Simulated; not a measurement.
**Nudged elastic band run: H7NSi**

input.yaml

```yaml
crystal:
  periodic: [false, false, false]
  atoms:
    - { symbol: Si, position_ang: [-0.322322, 0.601841, -0.013465] }
    - { symbol: "N", position_ang: [0.056544, -0.066013, 1.538892] }
    - { symbol: H, position_ang: [-0.684436, -0.467936, 2.09853] }
    - { symbol: H, position_ang: [0.727797, 0.406422, 2.130473] }
    - { symbol: H, position_ang: [0.955843, 0.889333, -0.70939] }
    - { symbol: H, position_ang: [-1.116654, 1.865222, -0.01208] }
    - { symbol: H, position_ang: [-1.108006, -0.407314, -0.765375] }
    - { symbol: H, position_ang: [1.746227, -2.974686, 2.059856] }
    - { symbol: H, position_ang: [1.394208, -2.34907, 1.852061] }
basis:
  gaussian: { orbitals: "6-31G*" }
hamiltonian:
  xc: cam_b3lyp
neb:
  order_check: false
  images: 9
  f_tol: 0.05
  max_iterations: 60
  spring: 0.5
  final_atoms:
    - { symbol: Si, position_ang: [0.38822154, 0.09284923, -0.45266006] }
    - { symbol: "N", position_ang: [-0.04582927, -0.68297808, 2.39135299] }
    - { symbol: H, position_ang: [-0.99737863, -0.98777126, 2.58009401] }
    - { symbol: H, position_ang: [0.14723124, 0.09170755, 3.02096138] }
    - { symbol: H, position_ang: [0.61230939, 0.48125087, -1.87798127] }
    - { symbol: H, position_ang: [0.43732797, 1.34280945, 0.33960233] }
    - { symbol: H, position_ang: [-0.94198037, -0.55454941, -0.39366494] }
    - { symbol: H, position_ang: [1.48019635, -0.83968554, -0.0913974] }
    - { symbol: H, position_ang: [0.56910277, -1.4458338, 2.66319495] }
  initial_path:
    images:
      - { positions_ang: [[-0.322322, 0.601841, -0.013465], [0.056544, -0.066013, 1.538892], [-0.684436, -0.467936, 2.09853], [0.727797, 0.406422, 2.130473], [0.955843, 0.889333, -0.70939], [-1.116654, 1.865222, -0.01208], [-1.108006, -0.407314, -0.765375], [1.746227, -2.974686, 2.059856], [1.394208, -2.34907, 1.852061]] }
      - { positions_ang: [[-0.26551413, 0.50224817, -0.00127619], [0.05396253, -0.08431956, 1.67113687], [-0.70927061, -0.4758656, 2.2236868], [0.76941724, 0.33809618, 2.24986588], [1.02848037, 0.74926743, -0.66430345], [-1.04561224, 1.7585147, -0.06286673], [-1.03162424, -0.53251393, -0.72321426], [1.58122279, -2.64569808, 1.72715249], [1.26813929, -2.11193031, 1.7593206]] }
      - { positions_ang: [[-0.20870627, 0.40265535, 0.01091262], [0.05138105, -0.10262612, 1.80338174], [-0.73410523, -0.48379521, 2.34884361], [0.81103749, 0.26977035, 2.36925875], [1.10111775, 0.60920186, -0.61921691], [-0.97457047, 1.65180739, -0.11365345], [-0.95524247, -0.65771385, -0.68105353], [1.41621858, -2.31671016, 1.39444897], [1.14207057, -1.87479062, 1.6665802]] }
      - { positions_ang: [[-0.1518984, 0.30306252, 0.02310142], [0.04879958, -0.12093268, 1.93562661], [-0.75893984, -0.49172481, 2.47400041], [0.85265773, 0.20144453, 2.48865163], [1.17375512, 0.46913629, -0.57413036], [-0.90352871, 1.54510009, -0.16444018], [-0.87886071, -0.78291378, -0.63889279], [1.25121437, -1.98772224, 1.06174546], [1.01600186, -1.63765092, 1.57383979]] }
      - { positions_ang: [[-0.09509053, 0.20346969, 0.03529023], [0.04621811, -0.13923923, 2.06787149], [-0.78377446, -0.49965441, 2.59915722], [0.89427798, 0.1331187, 2.60804451], [1.24639249, 0.32907072, -0.52904381], [-0.83248695, 1.43839279, -0.21522691], [-0.80247895, -0.9081137, -0.59673206], [1.08621016, -1.65873433, 0.72904195], [0.88993315, -1.40051123, 1.48109939]] }
      - { positions_ang: [[-0.03828266, 0.10387687, 0.04747904], [0.04363663, -0.15754579, 2.20011636], [-0.80860907, -0.50758402, 2.72431402], [0.93589822, 0.06479288, 2.72743739], [1.31902987, 0.18900515, -0.48395727], [-0.76144519, 1.33168549, -0.26601364], [-0.72609719, -1.03331363, -0.55457132], [0.92120595, -1.32974641, 0.39633844], [0.76386444, -1.16337154, 1.38835899]] }
      - { positions_ang: [[0.04701818, 0.10167134, -0.05254878], [0.02574345, -0.26263225, 2.23836369], [-0.84636298, -0.60362146, 2.69547002], [0.77816482, 0.07017581, 2.78614219], [1.17768577, 0.24745429, -0.76276207], [-0.52169056, 1.33391028, -0.14489044], [-0.76927382, -0.93756079, -0.52239005], [1.03300403, -1.23173423, 0.29879127], [0.7249121, -1.21986399, 1.64332618]] }
      - { positions_ang: [[0.13231902, 0.09946581, -0.1525766], [0.00785027, -0.36771871, 2.27661101], [-0.88411689, -0.69965891, 2.66662602], [0.62043143, 0.07555875, 2.84484698], [1.03634168, 0.30590344, -1.04156687], [-0.28193593, 1.33613507, -0.02376725], [-0.81245046, -0.84180794, -0.49020877], [1.14480211, -1.13372206, 0.2012441], [0.68595977, -1.27635644, 1.89829337]] }
      - { positions_ang: [[0.21761986, 0.09726029, -0.25260442], [-0.01004291, -0.47280516, 2.31485834], [-0.92187081, -0.79569636, 2.63778202], [0.46269803, 0.08094168, 2.90355178], [0.89499758, 0.36435258, -1.32037167], [-0.0421813, 1.33835986, 0.09735594], [-0.85562709, -0.7460551, -0.45802749], [1.25660019, -1.03570988, 0.10369694], [0.64700743, -1.33284889, 2.15326056]] }
      - { positions_ang: [[0.3029207, 0.09505476, -0.35263224], [-0.02793609, -0.57789162, 2.35310567], [-0.95962472, -0.89173381, 2.60893802], [0.30496464, 0.08632461, 2.96225658], [0.75365349, 0.42280172, -1.59917647], [0.19757334, 1.34058466, 0.21847913], [-0.89880373, -0.65030226, -0.42584622], [1.36839827, -0.93769771, 0.00614977], [0.6080551, -1.38934135, 2.40822776]] }
      - { positions_ang: [[0.38822154, 0.09284923, -0.45266006], [-0.04582927, -0.68297808, 2.39135299], [-0.99737863, -0.98777126, 2.58009401], [0.14723124, 0.09170755, 3.02096138], [0.61230939, 0.48125087, -1.87798127], [0.43732797, 1.34280945, 0.33960233], [-0.94198037, -0.55454941, -0.39366494], [1.48019635, -0.83968554, -0.0913974], [0.56910277, -1.4458338, 2.66319495]] }
```

Launched with:

```bash
$ dft run input.yaml --threads 1 --pin off --max-ram 2048MiB --backend cpu --events-out ev --progress --plain --runs-dir out
```

Output, in part (warnings, iteration lines, the closing report on the highest movable image, with atoms numbered from 0):

```
NEB end point (image 0): max|allowed force component| = 5.734e-3 eV/Å (the criterion of neb.relax_end_points is 1.000e-2)
NEB end point (image 10): max|allowed force component| = 8.637e-3 eV/Å (the criterion of neb.relax_end_points is 1.000e-2)
NEB iter   1: max|band force component| = 7.806e0 eV/Å  barrier→ = 3.9886 eV  barrier← = 3.9329 eV  Δτ_max = 0.2000 Å  (239 SCF iters)
NEB iter   2: max|band force component| = 2.307e0 eV/Å  barrier→ = 2.6179 eV  barrier← = 2.5622 eV  Δτ_max = 0.1997 Å  (232 SCF iters)
NEB iter   3: max|band force component| = 8.245e0 eV/Å  barrier→ = 2.1314 eV  barrier← = 2.0757 eV  Δτ_max = 0.1005 Å  (220 SCF iters)
NEB iter   4: max|band force component| = 1.020e0 eV/Å  barrier→ = 1.9453 eV  barrier← = 1.8895 eV  Δτ_max = 0.1481 Å  (201 SCF iters)
NEB iter   5: max|band force component| = 5.719e-1 eV/Å  barrier→ = 1.6793 eV  barrier← = 1.6235 eV  Δτ_max = 0.1235 Å  (199 SCF iters)
NEB iter   6: max|band force component| = 7.901e-1 eV/Å  barrier→ = 1.6791 eV  barrier← = 1.6234 eV  Δτ_max = 0.0604 Å  (196 SCF iters)
NEB iter   7: max|band force component| = 1.168e0 eV/Å  barrier→ = 1.6631 eV  barrier← = 1.6073 eV  CI = image 6  Δτ_max = 0.1228 Å  (194 SCF iters)
NEB iter   8: max|band force component| = 1.155e0 eV/Å  barrier→ = 1.9660 eV  barrier← = 1.9103 eV  CI = image 6  Δτ_max = 0.2000 Å  (202 SCF iters)
NEB iter   9: max|band force component| = 1.148e0 eV/Å  barrier→ = 2.2287 eV  barrier← = 2.1729 eV  CI = image 6  Δτ_max = 0.0985 Å  (207 SCF iters)
NEB iter  10: max|band force component| = 2.535e0 eV/Å  barrier→ = 2.2157 eV  barrier← = 2.1599 eV  CI = image 6  Δτ_max = 0.0501 Å  (196 SCF iters)
NEB iter  11: max|band force component| = 5.003e-1 eV/Å  barrier→ = 2.1971 eV  barrier← = 2.1414 eV  CI = image 6  Δτ_max = 0.1006 Å  (193 SCF iters)
NEB iter  12: max|band force component| = 3.067e-1 eV/Å  barrier→ = 2.1762 eV  barrier← = 2.1205 eV  CI = image 6  Δτ_max = 0.0472 Å  (185 SCF iters)
NEB iter  13: max|band force component| = 1.384e-1 eV/Å  barrier→ = 2.1796 eV  barrier← = 2.1239 eV  CI = image 6  Δτ_max = 0.0480 Å  (185 SCF iters)
NEB iter  14: max|band force component| = 6.691e-2 eV/Å  barrier→ = 2.1734 eV  barrier← = 2.1177 eV  CI = image 6  Δτ_max = 0.0419 Å  (184 SCF iters)
NEB iter  15: max|band force component| = 5.522e-2 eV/Å  barrier→ = 2.1731 eV  barrier← = 2.1174 eV  CI = image 6  Δτ_max = 0.0995 Å  (173 SCF iters)
NEB iter  16: max|band force component| = 1.059e-1 eV/Å  barrier→ = 2.1733 eV  barrier← = 2.1176 eV  CI = image 6  Δτ_max = 0.0256 Å  (177 SCF iters)
NEB iter  17: max|band force component| = 1.113e-1 eV/Å  barrier→ = 2.1743 eV  barrier← = 2.1186 eV  CI = image 6  Δτ_max = 0.0128 Å  (170 SCF iters)
NEB iter  18: max|band force component| = 6.418e-2 eV/Å  barrier→ = 2.1730 eV  barrier← = 2.1173 eV  CI = image 6  Δτ_max = 0.0128 Å  (162 SCF iters)
NEB iter  19: max|band force component| = 1.269e-2 eV/Å  barrier→ = 2.1727 eV  barrier← = 2.1169 eV  CI = image 6  Δτ_max = 0.0000 Å  (364 SCF iters)
Total energy: -9477.77711071 eV, -348.3018845505 hartree
Atom 0 at     0.057463    -0.011369     0.116650 Å, force     0.000614     0.003681    -0.004463 eV/Å
Atom 1 at     0.154114    -0.301936     1.982773 Å, force    -0.002252     0.008537     0.004694 eV/Å
Atom 2 at    -0.735100    -0.463992     2.456649 Å, force    -0.000106    -0.001916     0.001440 eV/Å
Atom 3 at     0.704037     0.375139     2.512432 Å, force     0.000545     0.002126     0.001092 eV/Å
Atom 4 at     1.310865     0.417251    -0.538077 Å, force    -0.004501    -0.000960     0.004341 eV/Å
Atom 5 at    -0.711091     1.285365     0.224821 Å, force     0.000904    -0.003483     0.001516 eV/Å
Atom 6 at    -0.886144    -0.880515    -0.616005 Å, force     0.001566     0.002416     0.000952 eV/Å
Atom 7 at     1.018593    -1.659969     0.488101 Å, force     0.004348    -0.010011     0.006614 eV/Å
Atom 8 at     0.736463    -1.262174     1.552158 Å, force    -0.001118    -0.000390    -0.016187 eV/Å
Dipole moment:    -0.182402     0.266527     0.645331 e Å
```

It converged. Neighbouring images differ by up to 1.4 eV, so the band resolves the path poorly. Another band between the same ends (9 images) ends at a top of the same energy, where a vibrational analysis finds 1 clearly imaginary mode. The orbitals stay closed-shell, which can raise the energy where a bond breaks towards radicals; this wasn't checked here.

Final band (atoms are numbered from 1 in the order of the input):

```json
{"image": "0", "path coordinate (Å)": "0.00", "energy (kcal/mol)": "0.0", "Si1–N2 (Å)": "1.73", "H8–H9 (Å)": "0.75", "Si1–H8 (Å)": "4.62"}
{"image": "1", "path coordinate (Å)": "0.63", "energy (kcal/mol)": "0.1", "Si1–N2 (Å)": "1.73", "H8–H9 (Å)": "0.75", "Si1–H8 (Å)": "4.33"}
{"image": "2", "path coordinate (Å)": "1.26", "energy (kcal/mol)": "0.2", "Si1–N2 (Å)": "1.73", "H8–H9 (Å)": "0.75", "Si1–H8 (Å)": "3.98"}
{"image": "3", "path coordinate (Å)": "1.88", "energy (kcal/mol)": "0.7", "Si1–N2 (Å)": "1.73", "H8–H9 (Å)": "0.75", "Si1–H8 (Å)": "3.50"}
{"image": "4", "path coordinate (Å)": "2.51", "energy (kcal/mol)": "3.4", "Si1–N2 (Å)": "1.73", "H8–H9 (Å)": "0.75", "Si1–H8 (Å)": "2.92"}
{"image": "5", "path coordinate (Å)": "3.14", "energy (kcal/mol)": "18.2", "Si1–N2 (Å)": "1.77", "H8–H9 (Å)": "0.78", "Si1–H8 (Å)": "2.36"}
{"image": "6", "path coordinate (Å)": "3.77", "energy (kcal/mol)": "50.1", "Si1–N2 (Å)": "1.89", "H8–H9 (Å)": "1.17", "Si1–H8 (Å)": "1.94"}
{"image": "7", "path coordinate (Å)": "4.68", "energy (kcal/mol)": "25.4", "Si1–N2 (Å)": "2.24", "H8–H9 (Å)": "1.89", "Si1–H8 (Å)": "1.54"}
{"image": "8", "path coordinate (Å)": "5.59", "energy (kcal/mol)": "10.0", "Si1–N2 (Å)": "2.72", "H8–H9 (Å)": "2.24", "Si1–H8 (Å)": "1.48"}
{"image": "9", "path coordinate (Å)": "6.51", "energy (kcal/mol)": "2.1", "Si1–N2 (Å)": "2.96", "H8–H9 (Å)": "2.68", "Si1–H8 (Å)": "1.48"}
{"image": "10", "path coordinate (Å)": "7.42", "energy (kcal/mol)": "1.3", "Si1–N2 (Å)": "2.98", "H8–H9 (Å)": "2.96", "Si1–H8 (Å)": "1.48"}
```

Time of the run: 4.7 min on 1 thread of Arm Neoverse V1 (shared host), peak memory 0.1 GiB.
